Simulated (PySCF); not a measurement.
One of the candidates below gave these computed data.

All candidates are C4H5N.

- XPS: C1s 291.6 (×2), C1s 292.2, C1s 292.3, N1s 404.8 eV [ΔSCF SCAN, pcX-2 on the ionised atom, pcseg-1 elsewhere, spin-free X2C]
- UV, first state: lowest singlet excitation: 6.95 eV (178 nm, f = 0.002) [TDDFT B3LYP/def2-SVPD]
- UV, strongest line: among the 10 lowest singlet transitions: S5 at 8.24 eV (150 nm, f = 0.083) [TDDFT B3LYP/def2-SVPD]
- Dipole: 4.38 D [B3LYP/def2-SVPD]
- Rotational structure: rotational constants A, B, C: 16.026, 3.442, 3.264 GHz [PBE0-D3(BJ)/def2-SVP]
- Couplings: largest of the computed one-bond spin–spin couplings (means over like bonds): 13C–1H +178.6, 13C–1H +174.6 (×2), 13C–1H +173.2 (×2), 13C–13C +89.7, 15N–13C -19.2, 13C–13C +17.9, 13C–13C +13.7 (×2) Hz [B3LYP/pcJ-1, spin–dipole term left out for some pairs]
- Valence photoelectron: vertical ionisation energy: 10.78 eV [ΔSCF B3LYP/def2-SVPD]

The electronic properties come from PySCF, for the isolated species, density fitting. Levels stand in brackets. Isolated species at its PBE0-D3(BJ)/def2-SVP geometry, gas phase.

Task: Which candidate is it?
A. `C=CCC#N`
B. `C=C(C)C#N`
C. `N#CC1CC1`

Result: C. It is `N#CC1CC1`. Numbering: `[N:1]#[C:2][CH:3]1[CH2:4][CH2:5]1`. Its formula, C4H5N, gives 3 degrees of unsaturation: 1 ring and 2 π bonds in the structure found. The couplings run between: +178.6 Hz, sp3 carbon next to a nitrile [C3] and its hydrogen; +174.6 Hz, three-membered-ring carbon [C4] and its hydrogen (with 1 like pair); +173.2 Hz, three-membered-ring carbon [C4] and its hydrogen (with 1 like pair); +89.7 Hz, nitrile carbon [C2] and sp3 carbon next to a nitrile [C3]; -19.2 Hz, nitrile nitrogen [N1] and nitrile carbon [C2]; +17.9 Hz, three-membered-ring carbon [C4] and three-membered-ring carbon [C5]; +13.7 Hz, sp3 carbon next to a nitrile [C3] and three-membered-ring carbon [C4] (with 1 like pair). The core levels belong to: C1s 291.6 eV, three-membered-ring carbon [C4/C5]; C1s 292.2 eV, nitrile carbon [C2]; C1s 292.3 eV, sp3 carbon next to a nitrile [C3]; N1s 404.8 eV, nitrile nitrogen [N1]. The first electron is taken from the HOMO, whose largest Löwdin shares are 0.32 on the nitrile nitrogen, 0.20 on the nitrile carbon and 0.19 on the sp3 carbon next to a nitrile. The optimised geometry has point group Cs and is an asymmetric top.

The others, at the same levels:
- `C=C(C)C#N` fails: its computed core binding energies are C1s 291.0, C1s 291.6, C1s 292.2, C1s 292.3, N1s 405.0 eV, rotational constant A is 9.299 GHz (against 16.026 GHz) and smallest rotational constant is 2.930 GHz (against 3.264 GHz).
- `C=CCC#N` fails: its computed core binding energies are C1s 291.0, C1s 291.4, C1s 292.4, C1s 292.6, N1s 405.1 eV, rotational constant A is 19.081 GHz (against 16.026 GHz) and smallest rotational constant is 2.513 GHz (against 3.264 GHz).

Each candidate is one conformer, not necessarily the lowest. Dipoles, sizes and rotational constants follow the conformer. The torsions of the flexible species, by atom-mapped SMILES:
- `[CH2:1]=[CH:2][CH2:3][C:4]#[N:5]`: C1–C2–C3–C4 -121°

Time and hardware: 8 timed runs behind this (inputs of 10 atoms) took 8.8 to 23 s of wall time each (median 15 s), on one thread of AMD EPYC 9B45 or AMD EPYC 9R45 (where recorded). Among them: B3LYP/pcJ-1 indirect spin-spin coupling, 9.4 s; PBE0-D3(BJ)/def2-SVP geometry optimisation (3 runs), 8.8 to 15 s each; TDDFT B3LYP/def2-SVPD, 23 s. The times give a sense of scale, and aren't a controlled comparison. Some hosts were shared with other jobs, which can slow a run.
